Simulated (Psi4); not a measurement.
# UCCSD/def2-SVPD run of CH5BN (SMILES B[N]C)

What is the vertical doublet–quartet gap of CH5BN at UCCSD/def2-SVPD? 

The results are computed with Psi4 1.11.

1 further run of the same task is left out (set aside as unsound or not needed).

## (1) Starting point

The species is CH5BN (8 atoms), meant as a doublet with charge 0. As SMILES, `B[N]C`. Geometry: relaxed at PBE0-D4/def2-TZVP.

Bond lengths: B1–N2 1.332 Å, N2–C3 1.390 Å, B1–H4 1.210 Å, B1–H5 1.203 Å, C3–H6 1.096 Å, C3–H7 1.096 Å, C3–H8 1.102 Å. Angles: B1–N2–C3 164.6°, N2–B1–H4 118.7°, N2–B1–H5 121.1°, N2–C3–H6 112.2°, N2–C3–H7 112.2°, N2–C3–H8 109.0°, H4–B1–H5 120.3°, H6–C3–H7 109.2°, H6–C3–H8 107.0°, H7–C3–H8 107.0°.

## (2) The energy at UCCSD/def2-SVPD

run_ase.py reads:

```python
import numpy as np
from ase.calculators.psi4 import Psi4
from ase import Atoms

atoms = Atoms(['B', 'N', 'C', 'H', 'H', 'H', 'H', 'H'], positions=[
    [-0.373900, 1.096100, -0.965000],
    [0.058500, 0.275600, -0.008700],
    [0.339600, -0.835900, 0.776800],
    [-1.007800, 0.632300, -1.885400],
    [-0.143000, 2.276400, -0.921600],
    [-0.096400, -0.755000, 1.778600],
    [1.416200, -1.018200, 0.865300],
    [-0.101000, -1.728600, 0.304400],
])
calc = Psi4(atoms=atoms, method='ccsd', basis='def2-SVPD', memory='1600MB', num_threads=1, charge=0, multiplicity=2, label='calc', reference='uhf')
calc.psi4.set_options({'puream': True, 'e_convergence': 1e-09, 'd_convergence': 1e-08, 'scf_type': 'pk', 'num_frozen_docc': 3, 'maxiter': 200})
atoms.calc = calc

print(f'energy: {atoms.get_potential_energy():.6f} eV')
```

Run with:

```bash
python run_ase.py
```

calc.dat:

```text
[...]
  Running in c1 symmetry.
[...]
  Nuclear repulsion =   63.858645311702894
[...]
  Multiplicity = 2
[...]
  Nalpha       = 12
  Nbeta        = 11
[...]
    Number of basis functions: 100
[...]
   @UHF iter   1:  -119.68252752023980   -8.13514e-01   3.39542e-03 ADIIS/DIIS
[...]
   @UHF iter  16:  -119.79549871144016   -2.16005e-12   4.94310e-09 DIIS
[...]
   @S^2 Observed:                7.796016686E-01
[...]
    Orbital Energies [Eh]
    ---------------------
    Alpha Occupied:
       1A    -15.594128     2A    -11.284651     3A     -7.588969
       4A     -1.218955     5A     -0.934682     6A     -0.709683
       7A     -0.665447     8A     -0.630291     9A     -0.577207
      10A     -0.531237    11A     -0.437129    12A     -0.405487
    Alpha Virtual:
      13A      0.082358    14A      0.114368    15A      0.142062
      16A      0.170452    17A      0.182227    18A      0.199733
      19A      0.202136    20A      0.205545    21A      0.221293
      22A      0.243397    23A      0.261000    24A      0.270476
      25A      0.274181    26A      0.282315    27A      0.351129
[...]
  @UHF Final Energy:  -119.79549871144016
   => Energetics <=
    Nuclear Repulsion Energy =             63.8586453117028938
    One-Electron Energy =                -286.9392327188861600
    Two-Electron Energy =                 103.2850886957430987
    Total Energy =                       -119.7954987114401604
  UHF NO Occupations:
  HONO-2 :   10  A 1.9967079
  HONO-1 :   11  A 1.9927760
[...]
 Multipole Moments:
 ------------------------------------------------------------------------------------
     Multipole            Electronic (a.u.)      Nuclear  (a.u.)        Total (a.u.)
 ------------------------------------------------------------------------------------
 L = 1.  Multiply by 2.5417464519 to convert [e a0] to [Debye]
 Dipole X            :         -0.1533907            0.3450458            0.1916551
 Dipole Y            :          1.4547600           -2.0721516           -0.6173916
 Dipole Z            :         -0.6711990            1.1664878            0.4952888
 Magnitude           :                                                    0.8143802
[...]
      * MP2 total energy                      = -120.179152985507031
[...]
      * CCSD total energy                     = -120.225861398478386
```

Standard output:

```text
energy: -3271.512325 eV
```

It took 59 s on 1 thread of Intel Xeon 6975P-C (Granite Rapids), shared host; peak memory 1.2 GiB.

## (3) The quartet

run.py reads:

```python
import numpy as np
from ase.calculators.psi4 import Psi4
from ase import Atoms

a = Atoms(['B', 'N', 'C', 'H', 'H', 'H', 'H', 'H'], positions=[
    [-0.373900, 1.096100, -0.965000],
    [0.058500, 0.275600, -0.008700],
    [0.339600, -0.835900, 0.776800],
    [-1.007800, 0.632300, -1.885400],
    [-0.143000, 2.276400, -0.921600],
    [-0.096400, -0.755000, 1.778600],
    [1.416200, -1.018200, 0.865300],
    [-0.101000, -1.728600, 0.304400],
])
calc = Psi4(atoms=a, method='ccsd', basis='def2-SVPD', memory='1600MB', num_threads=1, charge=0, multiplicity=4, label='psi4-calc', reference='uhf')
calc.psi4.set_options({'puream': True, 'e_convergence': 1e-09, 'd_convergence': 1e-08, 'scf_type': 'pk', 'num_frozen_docc': 3, 'maxiter': 200})
a.calc = calc

print(f'energy: {a.get_potential_energy():.6f} eV')
```

Run with:

```bash
python run.py
```

psi4-calc.dat:

```text
[...]
  Running in c1 symmetry.
[...]
  Nuclear repulsion =   63.858645311702894
[...]
  Multiplicity = 4
[...]
  Nalpha       = 13
  Nbeta        = 10
[...]
    Number of basis functions: 100
[...]
   @UHF iter   1:  -119.45997385294079   -5.90960e-01   3.44106e-03 ADIIS/DIIS
[...]
   @UHF iter  15:  -119.61418247803482   -4.97380e-12   5.90991e-09 DIIS
[...]
   @S^2 Observed:                3.785642758E+00
[...]
    Orbital Energies [Eh]
    ---------------------
    Alpha Occupied:
       1A    -15.713198     2A    -11.335080     3A     -7.542995
       4A     -1.341016     5A     -1.005754     6A     -0.783637
       7A     -0.754954     8A     -0.742183     9A     -0.581724
      10A     -0.580033    11A     -0.566525    12A     -0.415908
      13A     -0.177887
    Alpha Virtual:
      14A      0.067624    15A      0.109175    16A      0.162618
      17A      0.168298    18A      0.172179    19A      0.184583
      20A      0.189168    21A      0.226526    22A      0.236118
      23A      0.241531    24A      0.250033    25A      0.255794
[...]
  @UHF Final Energy:  -119.61418247803482
   => Energetics <=
    Nuclear Repulsion Energy =             63.8586453117028938
    One-Electron Energy =                -285.8298058904790651
    Two-Electron Energy =                 102.3569781007413440
    Total Energy =                       -119.6141824780348202
  UHF NO Occupations:
  HONO-2 :   11  A 1.0000000
  HONO-1 :   12  A 1.0000000
[...]
 Multipole Moments:
 ------------------------------------------------------------------------------------
     Multipole            Electronic (a.u.)      Nuclear  (a.u.)        Total (a.u.)
 ------------------------------------------------------------------------------------
 L = 1.  Multiply by 2.5417464519 to convert [e a0] to [Debye]
 Dipole X            :          0.3441564            0.3450458            0.6892022
 Dipole Y            :          0.3928253           -2.0721516           -1.6793263
 Dipole Z            :          0.4646190            1.1664878            1.6311068
 Magnitude           :                                                    2.4404192
[...]
      * MP2 total energy                      = -119.967620802904861
[...]
      * CCSD total energy                     = -120.021006284199785
```

Standard output:

```text
energy: -3265.937933 eV
```

Run time: 58 s. Hardware: 1 thread of Intel Xeon 6975P-C (Granite Rapids), shared host; peak memory 1.2 GiB.

## (4) Results

At UCCSD/def2-SVPD, 3 core orbitals frozen:

```
                                                           quantity          value
                                              doublet: total energy  -120.22586 Eh
doublet: HOMO energy (Hartree–Fock orbitals) (highest over α and β)      -10.67 eV
 doublet: LUMO energy (Hartree–Fock orbitals) (lowest over α and β)        2.09 eV
               doublet: correlation energy (3 core orbitals frozen)     -430.4 mEh
                         doublet: ⟨S²⟩ of the reference determinant          0.780
                                             doublet: T1 diagnostic          0.035
                                              quartet: total energy  -120.02101 Eh
quartet: HOMO energy (Hartree–Fock orbitals) (highest over α and β)       -4.84 eV
 quartet: LUMO energy (Hartree–Fock orbitals) (lowest over α and β)        0.23 eV
               quartet: correlation energy (3 core orbitals frozen)     -406.8 mEh
                         quartet: ⟨S²⟩ of the reference determinant          3.786
                                             quartet: T1 diagnostic          0.041
                   vertical energy of the quartet above the doublet       5.574 eV
```

At this shape the quartet lies 5.57 eV (538 kJ/mol) above the doublet.
